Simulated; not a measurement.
Gas-phase enthalpy of formation at 298 K, by the atomisation route, of C1=CCSC1 (SMILES; C4H6S). Geometries: B3LYP-D3(BJ)/def2-TZVP minima from the program, one conformer each, not searched for the lowest. Correlated levels leave the core frozen unless marked. UHF or UKS for open shells. Spin-orbit coupling is left out. Non-relativistic. CBS marks a two-point X^-3 extrapolation of the correlation energy; Hartree-Fock from the larger set. [CCSD(T)-MP2]/basis is that difference in the basis named. Thermal terms are rigid-rotor harmonic-oscillator values from B3LYP-D3(BJ) frequencies at 298.15 K and 1 atm. 1 Eh = 627.5095 kcal/mol.

| species | count | E, RI-MP2/CBS(aug-cc-pV(T+d)Z,aug-cc-pV(Q+d)Z)+[CCSD(T)-MP2]/aug-cc-pV(T+d)Z (Eh) | E, PBE/def2-TZVPD (Eh) | measured ΔHf at 0 K (kcal/mol) | H(298) - H(0) of the element (kcal/mol) |
|---|---|---|---|---|---|
| C1=CCSC1 | 1 | -553.57339 | -553.89321 | - | - |
| C atom | 4 | -37.79159 | -37.79605 | 169.98 | 0.25 |
| H atom | 6 | -0.49995 | -0.49962 | 51.63 | 1.01 |
| S atom | 1 | -397.67698 | -397.93910 | 65.66 | 1.05 |

Molecule: zero-point energy 56.01, H(298) - H(0) 3.65 kcal/mol. The route leaves out scalar relativity and anharmonic zero-point terms, the atoms' spin-orbit terms, and in the frozen-core level the core correlation. Atomic data: G2/97 table in ASE.

Measured: 20.8 kcal/mol (CRC Handbook, as tabulated in the package chemicals). This is an older compilation, not checked against later work.

**Question.** Work out De, D0 and ΔHf at 0 and 298 K at both levels, and their errors against the measured value.

**Answer.** 
The atoms' values sum to 1055.36 (0 K) and 8.11 (thermal), in kcal/mol.
- RI-MP2/CBS(aug-cc-pV(T+d)Z,aug-cc-pV(Q+d)Z)+[CCSD(T)-MP2]/aug-cc-pV(T+d)Z: De = 1085.81; D0 = 1085.81 - 56.01 = 1029.80; ΔHf(0 K) = 1055.36 - 1029.80 = 25.56; ΔHf(298 K) = 25.56 + 3.65 - 8.11 = 21.10; error +0.3.
- PBE/def2-TZVPD: De = 1112.07; D0 = 1112.07 - 56.01 = 1056.06; ΔHf(0 K) = 1055.36 - 1056.06 = -0.70; ΔHf(298 K) = -0.70 + 3.65 - 8.11 = -5.16; error -26.0.
